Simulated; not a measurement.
The input, for the program:

```yaml
crystal:
  periodic: [false, false, false]
  atoms:
    - {symbol: Ge, position_ang: [-0.641350, -0.004588, 0.002948]}
    - {symbol: F, position_ang: [2.622532, 0.018759, -0.012055]}
    - {symbol: H, position_ang: [-1.080775, 1.464277, 0.005888]}
    - {symbol: H, position_ang: [-1.059123, -0.744419, 1.279186]}
    - {symbol: H, position_ang: [-1.070854, -0.742825, -1.270315]}
basis:
  gaussian: {orbitals: cc-pVDZ}
magnetization: {spin_polarized: true, initial_magnetization: 0}
hamiltonian: {xc: {name: PBE}}
output: {orbitals: {seedname: orbitals}}
```

```sh
$ dft run in.yaml --threads 1 --pin off --events-out ev --progress --plain --max-ram 2393MiB
```

The program prints:

```
685 factors; their error is unknown
mean field evaluation 1: about -59260.8619 eV, gradient 3.7e1 eV
mean field evaluation 2: about -58926.9157 eV, gradient 1.1e2 eV
mean field evaluation 4: about -59261.6833 eV, gradient 3.2e1 eV
mean field evaluation 8: about -59265.3657 eV, gradient 2.1e1 eV
mean field evaluation 16: about -59267.8458 eV, gradient 1.1e-5 eV
mean field evaluation 32: about -59267.9393 eV, gradient 9.1e-6 eV
mean field evaluation 64: about -59267.9393 eV, gradient 3.1e-3 eV
mean field evaluation 96: about -59266.6693 eV, gradient 1.1e0 eV
mean field evaluation 128: about -59267.7124 eV, gradient 3.2e0 eV
mean field evaluation 160: about -59267.8870 eV, gradient 2.1e0 eV
mean field -59267.93931739 eV, -2178.0565966619 hartree, gradient 8.8e-6 eV, S^2 0.384589; 10 other end points of the search recorded, 0 dependent functions left out
reference -59267.93934503 eV, -2178.0565976776 hartree; 22, 22 occupied and 34, 34 virtual orbitals, 685 factors
Total energy: -59267.93934503 eV, -2178.0565976776 hartree
```

Ran on 1 thread of Intel Xeon 6975P-C, shared host: 6.5 s wall, 0.13 GiB peak host memory.
